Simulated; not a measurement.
Program: an electronic-structure code.

The input (input.yaml):

```yaml
crystal:
  periodic: [false, false, false]
  atoms:
    - { symbol: "N", position_ang: [1.498721, -1.849152, 0.049608] }
    - { symbol: C, position_ang: [0.688321, -1.023305, -0.442051] }
    - { symbol: "N", position_ang: [0.093499, 0.005232, 0.310037] }
    - { symbol: C, position_ang: [-0.69985, 0.79835, -0.238008] }
    - { symbol: F, position_ang: [-1.044741, 0.752126, -1.524689] }
    - { symbol: S, position_ang: [-1.5295, 2.127294, 0.544611] }
    - { symbol: H, position_ang: [1.630315, -1.638226, 1.039229] }
    - { symbol: H, position_ang: [0.426124, -1.096651, -1.49833] }
    - { symbol: H, position_ang: [-0.974389, 1.878131, 1.742594] }
basis:
  gaussian: { orbitals: cc-pVDZ }
hamiltonian:
  xc: { name: BHLYP }
  dispersion: d4
neb:
  order_check: false
  images: 3
  f_tol: 0.05
  max_iterations: 8
  climbing: false
  final_atoms:
    - { symbol: "N", position_ang: [1.498721, -1.849152, 0.049608] }
    - { symbol: C, position_ang: [0.688321, -1.023305, -0.442051] }
    - { symbol: "N", position_ang: [0.093499, 0.005232, 0.310037] }
    - { symbol: C, position_ang: [-0.69985, 0.79835, -0.238008] }
    - { symbol: F, position_ang: [-1.044741, 0.752126, -1.524689] }
    - { symbol: S, position_ang: [-1.5295, 2.127294, 0.544611] }
    - { symbol: H, position_ang: [1.630315, -1.638226, 1.039229] }
    - { symbol: H, position_ang: [0.426124, -1.096651, -1.49833] }
    - { symbol: H, position_ang: [-0.974389, 1.878131, 1.742594] }
  initial_path: idpp
```

Launched with:

```bash
$ dft run input.yaml --threads 2 --pin off --max-ram 3072MiB --backend cpu --events-out ev --progress --plain --runs-dir out
```

Q: What does the program answer?

A: The program refused the input.

```
Error: invalid value for `neb.final_atoms`: is identical to crystal.atoms — the two endpoints must differ for a path to exist
```

Time and hardware: the BHLYP-D4/cc-pVDZ path search behind this (9 atoms in its input) lasted 0.02 s of wall time on 2 threads of Arm Neoverse V2. The host was shared, so the time is rough. The program was a development build.
